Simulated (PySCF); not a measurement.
Gas-phase reaction: 5 C4H8 (1-butene) → 4 C4H10 (n-butane) + 4 C

Computed with PySCF and rigid-rotor harmonic-oscillator thermochemistry at 1 bar. The comparison is the NASA 1993 polynomial table, which mixes measured and estimated data. S°(298 K) at PBE0/def2-TZVP differs from the NASA 1993 table for C4H8 (1-butene) (-15 J/mol/K), C4H10 (n-butane) (-9 J/mol/K); whether the harmonic model or the table's entry is off was not settled. † marks an energy on the PBE0/def2-TZVP geometry and frequencies; other levels use their own. CCSD(T) freezes the core. 6-31G* has spherical d functions here. Open shells (unrestricted): C (multiplicity 3, electronic degeneracy 9); the rest are closed-shell singlets. Spin-orbit splitting is ignored; it lowers the true energy and changes the entropy of C. B3LYP is the form with VWN-RPA correlation. CCSD(T) isn't extrapolated to the basis-set limit. The harmonic model lacks anharmonicity and excited electronic states, which grow with temperature; levels with a mode under 35 cm⁻¹ are left out. Internal rotation in C4H8 (1-butene), C4H10 (n-butane) is treated as a harmonic vibration of one conformer, which makes the entropy rough.

ΔH° and ΔS° at 298 K: table 2366 kJ, 333 J/K; B3LYP/6-31G* 2305 kJ, 366 J/K; B3LYP/def2-TZVP† 2351 kJ, 370 J/K; CCSD(T)/def2-SVP† 2236 kJ, 370 J/K; HF/6-31G* 1566 kJ, 367 J/K.

Q: With the heat capacities included, give log10 K at 800, 1200, 1800, 2000, 2500 K for each.

A: 
```json
[
 {"T (K)": "800", "table": "-136.4", "B3LYP/6-31G*": "-131.0", "B3LYP/def2-TZVP†": "-133.7", "CCSD(T)/def2-SVP†": "-126.3", "HF/6-31G*": "-82.6"},
 {"T (K)": "1200", "table": "-84.5", "B3LYP/6-31G*": "-80.6", "B3LYP/def2-TZVP†": "-82.3", "CCSD(T)/def2-SVP†": "-77.4", "HF/6-31G*": "-48.3"},
 {"T (K)": "1800", "table": "-49.8", "B3LYP/6-31G*": "-47.0", "B3LYP/def2-TZVP†": "-48.1", "CCSD(T)/def2-SVP†": "-44.7", "HF/6-31G*": "-25.3"},
 {"T (K)": "2000", "table": "-42.9", "B3LYP/6-31G*": "-40.3", "B3LYP/def2-TZVP†": "-41.2", "CCSD(T)/def2-SVP†": "-38.2", "HF/6-31G*": "-20.7"},
 {"T (K)": "2500", "table": "-30.4", "B3LYP/6-31G*": "-28.2", "B3LYP/def2-TZVP†": "-28.8", "CCSD(T)/def2-SVP†": "-26.4", "HF/6-31G*": "-12.4"}
]
```
Ten kJ in ΔG° is worth 0.65 decades in K at 800 K and 0.21 at 2500 K. Holding ΔH° and ΔS° at their 298 K values would give -32.1 (table), -29.0 (B3LYP/6-31G*), -29.8 (B3LYP/def2-TZVP†) at 2500 K.
